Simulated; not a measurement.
# CAM-B3LYP/6-31G(d) (spherical functions) run of [C3H5O2]− (SMILES CCC(=O)[O-])

Aim: the vertical singlet–triplet gap of [C3H5O2]− at CAM-B3LYP/6-31G* (spherical functions), from 2 runs. 

The calculation is run with an electronic-structure code.

2 further runs of the same task are left out: 2 set aside as unsound or not needed. Runs told in other sessions of the task aren't counted.

## (1) The molecule

[C3H5O2]−: 10 atoms, total charge -1, spin state singlet. As SMILES, `CCC(=O)[O-]`. The shape is that of a PBE0-D4/def2-TZVPD optimisation. This is one conformer, not always the lowest.

Bond lengths: C1–C2 1.517 Å, C2–C3 1.555 Å, C3–O4 1.249 Å, C3–O5 1.249 Å, C1–H6 1.093 Å, C1–H7 1.093 Å, C1–H8 1.098 Å, C2–H9 1.096 Å, C2–H10 1.097 Å. Some angles: C1–C2–C3 115.2°, C2–C3–O4 114.6°, C2–C3–O5 116.6°, O4–C3–O5 128.8°, C1–C2–H9 110.8°, C1–C2–H10 110.8°, C3–C2–H9 107.1°, C3–C2–H10 107.0°, C2–C1–H6 110.6°, C2–C1–H7 110.6°.

## (2) The energy at CAM-B3LYP/6-31G(d) (spherical functions)

Contents of run.yaml:

```yaml
crystal:
  periodic: [false, false, false]
  atoms:
    - {symbol: C, position_ang: [-0.904030, -0.503750, 0.589360]}
    - {symbol: C, position_ang: [0.519110, -0.187250, 0.169870]}
    - {symbol: C, position_ang: [0.655660, 0.868570, -0.963710]}
    - {symbol: O, position_ang: [1.832250, 1.125230, -1.295700]}
    - {symbol: O, position_ang: [-0.407240, 1.342050, -1.417300]}
    - {symbol: H, position_ang: [-1.412780, 0.398650, 0.936860]}
    - {symbol: H, position_ang: [-1.482320, -0.874440, -0.260340]}
    - {symbol: H, position_ang: [-0.938970, -1.254600, 1.390110]}
    - {symbol: H, position_ang: [1.103910, 0.178550, 1.022160]}
    - {symbol: H, position_ang: [1.034400, -1.093030, -0.171310]}
basis:
  gaussian: {orbitals: 6-31G_st_-spherical.json}
accuracy: high
total_charge: -1
output: {orbitals: {seedname: orbitals}}
hamiltonian: {xc: {name: CAM-B3LYP}}
```

The basis set 6-31G* is read from a file made from the Basis Set Exchange's data (not shown).

Command:

```bash
$ dft run run.yaml --threads 1 --pin off --max-ram 3480MiB --events-out events.jsonl --progress --plain --runs-dir runs
```

Standard output:

```text
Warning: RAYON_NUM_THREADS=1 ignored (pool sized by the plan → 1); use --threads N
Functional definition: CAM-B3LYP
  name "CAM-B3LYP"
  parameter alpha = 0.19
  parameter beta = 0.46
  parameter omega = 0.33/bohr
  parameter ac = 0.81
  exchange = (1 - alpha - beta)*b88_x + beta*b88_x_sr(omega) + alpha*exact_x + beta*exact_x_lr(omega)
  correlation = (1 - ac)*vwn5_c + ac*lyp_c
1932 factors; integrals over basis functions are off by at most 3.1e-9 eV
385 factors; integrals over basis functions are off by at most 1.9e-9 eV
mean field evaluation 1: about -7280.1218 eV, gradient 4.6e1 eV
mean field evaluation 2: about -7278.4995 eV, gradient 5.8e1 eV
mean field evaluation 4: about -7283.9798 eV, gradient 1.6e0 eV
mean field evaluation 8: about -7284.2205 eV, gradient 1.4e-1 eV
mean field evaluation 16: about -7284.2205 eV, gradient 8.6e-5 eV
mean field -7284.22054050 eV, -267.6901674413 hartree, gradient 4.2e-8 eV, S^2 0.000000; 0 other end points of the search recorded, 0 dependent functions left out
reference -7284.22055651 eV, -267.6901680299 hartree; 20, 20 occupied and 60, 60 virtual orbitals, 1932 factors
Total energy: -7284.22055651 eV, -267.6901680299 hartree
```

It took 6.9 s on 1 thread of Arm Neoverse V2, shared host; peak memory 0.29 GiB.

## (3) The triplet at the same level

Contents of molecule.yaml:

```yaml
crystal:
  periodic: [false, false, false]
  atoms:
    - {symbol: C, position_ang: [-0.904030, -0.503750, 0.589360]}
    - {symbol: C, position_ang: [0.519110, -0.187250, 0.169870]}
    - {symbol: C, position_ang: [0.655660, 0.868570, -0.963710]}
    - {symbol: O, position_ang: [1.832250, 1.125230, -1.295700]}
    - {symbol: O, position_ang: [-0.407240, 1.342050, -1.417300]}
    - {symbol: H, position_ang: [-1.412780, 0.398650, 0.936860]}
    - {symbol: H, position_ang: [-1.482320, -0.874440, -0.260340]}
    - {symbol: H, position_ang: [-0.938970, -1.254600, 1.390110]}
    - {symbol: H, position_ang: [1.103910, 0.178550, 1.022160]}
    - {symbol: H, position_ang: [1.034400, -1.093030, -0.171310]}
basis:
  gaussian: {orbitals: 6-31G_st_-spherical.json}
total_charge: -1
magnetization: {spin_polarized: true, initial_magnetization: 2}
hamiltonian: {xc: {name: CAM-B3LYP}}
accuracy: high
output: {orbitals: {seedname: orbitals}}
```

The basis set 6-31G* is read from a file made from the Basis Set Exchange's data (not shown).

Command:

```bash
$ dft run molecule.yaml --threads 1 --pin off --max-ram 3480MiB --events-out events.jsonl --progress --plain --runs-dir runs
```

Standard output, cut to the lines that bear on the results:

```text
Warning: RAYON_NUM_THREADS=1 ignored (pool sized by the plan → 1); use --threads N
[... 2 set-up lines as earlier in the session ...]
[...]
1932 factors; integrals over basis functions are off by at most 3.1e-9 eV
385 factors; integrals over basis functions are off by at most 1.9e-9 eV
[...]
mean field -7278.58067667 eV, -267.4829062685 hartree, gradient 1.6e-8 eV, S^2 2.006631; 4 other end points of the search recorded, 0 dependent functions left out
reference -7278.58069320 eV, -267.4829068760 hartree; 21, 19 occupied and 59, 61 virtual orbitals, 1932 factors
Total energy: -7278.58069320 eV, -267.4829068760 hartree
```

It took 33 s on 1 thread of Arm Neoverse V2, shared host; peak memory 0.43 GiB.

## (4) Outcome

At CAM-B3LYP/6-31G* (spherical functions):

| quantity | value |
| --- | --- |
| singlet: total energy | -267.69017 Eh |
| singlet: HOMO energy | -1.58 eV |
| singlet: LUMO energy | 8.59 eV |
| singlet: HOMO–LUMO gap (to an unbound level, set by the basis) | 10.16 eV |
| triplet: total energy | -267.48291 Eh |
| triplet: HOMO energy (highest over α and β) | 3.59 eV |
| triplet: LUMO energy (lowest over α and β) | 3.61 eV |
| triplet: ⟨S²⟩ | 2.007 |
| vertical energy of the triplet above the singlet | 5.640 eV |

What this shows: At this shape the triplet lies 5.64 eV (130 kcal/mol) above the singlet. For an anion a state so high probably lies above electron detachment. The HOMO (triplet) lies at positive energy, 3.59 eV, from the functional's self-interaction, a short basis or an electron that isn't bound; only total energies against the neutral tell.
